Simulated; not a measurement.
Input for the program: R-CCSD(T)/aug-cc-pVDZ on C2H4 (SMILES C=C).

Input:
```yaml
crystal:
  periodic: [false, false, false]
  atoms:
    - {symbol: C, position_ang: [0.40678576, -0.52995071, 2.68810251]}
    - {symbol: C, position_ang: [-0.32636747, 0.56682734, 2.84589949]}
    - {symbol: H, position_ang: [-0.04773038, -1.50761008, 2.58250596]}
    - {symbol: H, position_ang: [1.48925765, -0.49251672, 2.66788410]}
    - {symbol: H, position_ang: [0.12838507, 1.54332740, 2.96080789]}
    - {symbol: H, position_ang: [-1.40858318, 0.52820626, 2.87544655]}
basis:
  gaussian:
    orbitals: aug-cc-pVDZ
magnetization: {spin_polarized: false}
correlation: {method: ccsd_t, electrons: outside_noble_gas}
scf: {lower_state_search: off}
```

What total energy does the run end on?

-78.3684 hartree (reference determinant -78.0437, T1 diagnostic 0.010).
